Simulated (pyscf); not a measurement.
## Routes from F–C(F)(F)–SiH₂–O–SiH₃ (SMILES FC(F)(F)[SiH2]O[SiH3]) + H• (SMILES [H])

Candidate steps break at most two bonds and form at most two. Each was searched with GFN2-xTB (tblite) first. PySCF, gas phase, ωB97X-D3(BJ)/def2-SVP geometries. Energies: ωB97M-D3(BJ)/def2-TZVP, eV, from the separated reactants, doublet surface; ΔG‡ with ideal gas, 1 atm, RRHO with modes under 100 cm⁻¹ raised to 100, one conformer, R ln 2 for chiral ones without a mode under 150 cm⁻¹.

```json
[
 {"products": "H₃Si–O–SiH₃ + F–C•(F)–F", "type": "substitution at Si", "ΔE‡": "0.48", "ΔE": "-0.29", "ΔG‡ 298 K": "0.80", "ΔG‡ 900 K": "1.46", "ν‡ (cm⁻¹)": "621i"},
 {"products": "F–C•(F)–SiH₂–O–SiH₃ + HF", "type": "atom transfer", "ΔE‡": "1.44", "ΔE": "-0.77", "ΔG‡ 298 K": "1.72", "ΔG‡ 900 K": "2.34", "ν‡ (cm⁻¹)": "1985i"}
]
```

Plain bond fissions and candidates not yet searched are not listed, and one of them may be faster. Each barrier is that of the saddle found; lower ones may exist.
